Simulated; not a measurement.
**HgI2 (Cmc2₁, No. 36)**

Calculation: PBE (PAW).

Settings: plane-wave cutoff 500 eV, scalar-relativistic PAW data made under PBE.

Cell: relaxed at this level.

For HgI2 (Cmc2₁, No. 36), the volume per atom is 49.15 Å³/atom.

Note: the cell comes from a level without a dispersion term, which matters for the spacing of layers, chains or molecules; the volume lies 21 % above that of the published cell; the cell has widely spaced layers and the level no dispersion term, so their spacing and the moduli can rest on weak binding.

Spin–orbit coupling is not included; it can shift volumes and moduli of such heavy elements.

Computed values are for the static lattice.

Computing time: about 25 core-minutes (a rough figure).

The program is a code for electronic structure.
